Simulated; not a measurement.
One arrangement of a pair

The pair of N2 (SMILES N#N, atoms 1–2) and CH2F2 (SMILES FCF, atoms 3–7), both closed shells, in one local arrangement (a lower one may exist), relaxed at PBE0-D4/def2-TZVP:

| atom | x (Å) | y (Å) | z (Å) |
| --- | --- | --- | --- |
| N1 | -0.3046 | -0.7153 | -3.1243 |
| N2 | -0.2264 | -0.0092 | -2.2986 |
| F3 | 0.2316 | 0.3428 | 2.3735 |
| C4 | 0.1011 | 0.2006 | 1.0358 |
| F5 | 0.0807 | -1.1199 | 0.7442 |
| H6 | -0.8477 | 0.6448 | 0.7237 |
| H7 | 0.9654 | 0.6561 | 0.5455 |

Computed with an electronic-structure code (basis: def2-TZVPPD, with def2-QZVPPD for the basis limit); correlated methods freeze the cores. B3LYP uses VWN-RPA correlation. Extrapolation: Hartree–Fock as exp(−7.88 √X), correlation as X^−2.97. Interaction energies count from these two fragments, frozen as in the pair, with the counterpoise correction; negative means bound.

Task: What is the interaction energy by CCSD(T) at an estimated basis limit (MP2 extrapolated from triple and quadruple zeta, plus CCSD(T) − MP2 in triple zeta)? (Judge from chemistry; the value comes from the calculation.)

Result: By the calculation: -3.6 kJ/mol. Hartree–Fock alone gives 0.1 kJ/mol at the basis limit, so without correlation the pair would not bind at this distance. It counts from the two fragments frozen as in the pair.

The same quantity by other methods in triple zeta, and each one's difference from that estimate:
```json
{"method": "PBE-D4", "E_int (kJ/mol)": "-3.8", "difference": "-0.2"}
{"method": "revPBE-D4", "E_int (kJ/mol)": "-2.6", "difference": "1.1"}
{"method": "BLYP-D4", "E_int (kJ/mol)": "-2.3", "difference": "1.3"}
{"method": "r2SCAN-D4", "E_int (kJ/mol)": "-3.2", "difference": "0.4"}
{"method": "B97M-V", "E_int (kJ/mol)": "-3.5", "difference": "0.1"}
{"method": "PBE0-D4", "E_int (kJ/mol)": "-3.5", "difference": "0.1"}
{"method": "B3LYP-D4", "E_int (kJ/mol)": "-3.0", "difference": "0.6"}
{"method": "HSE06-D4", "E_int (kJ/mol)": "-3.5", "difference": "0.1"}
{"method": "wB97X-V", "E_int (kJ/mol)": "-3.7", "difference": "-0.1"}
{"method": "wB97M-V", "E_int (kJ/mol)": "-3.4", "difference": "0.2"}
{"method": "B2PLYP", "E_int (kJ/mol)": "-1.7", "difference": "1.9"}
{"method": "HF", "E_int (kJ/mol)": "0.1", "difference": "3.7"}
{"method": "MP2", "E_int (kJ/mol)": "-3.5", "difference": "0.1"}
{"method": "CCSD", "E_int (kJ/mol)": "-2.8", "difference": "0.8"}
{"method": "CCSD(T)", "E_int (kJ/mol)": "-3.3", "difference": "0.3"}
```
Differences are method less estimate.

Basis-set superposition shift (counterpoise-corrected less uncorrected): CCSD(T) 1.3; MP2 1.3; HF 0.2; PBE0-D4 0.2; wB97M-V 0.3 kJ/mol.

No T1 diagnostic of these runs exceeds 0.014.

For scale, one of the runs: CCSD(T)/def2-TZVPPD, 225 basis functions, launched by `dft run in.yaml --threads 4 --pin off --events-out ev --progress --plain --max-ram 9574MiB`. The run took 35 s on 4 CPU threads of an Intel Xeon Platinum 8559C (shared host), with 4.1 GiB of host memory at its peak.
